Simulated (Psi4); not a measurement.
Pair of molecules, SMILES F with SMILES F (the first has 2 atoms); geometry from B3LYP-D3(BJ)/def2-TZVP, rigid monomers moved along the line of their centres of mass till F1···H4 is 3.25 Å.
(charge 0, multiplicity 1):
```xyz
4

F     -0.002    -0.046     0.241
H     -0.531    -0.702    -0.147
F     -0.199    -0.469     4.374
H     -0.054    -0.247     3.480
```

Level of theory: SAPT0/jun-cc-pV(D+d)Z (Psi4).

Question: Give the four SAPT terms and the total, and say what mostly holds the pair together.

Answer: electrostatics -1.38, exchange 0.02, induction -0.04, dispersion -0.04, total -1.44 kcal/mol; the largest attraction is electrostatics.
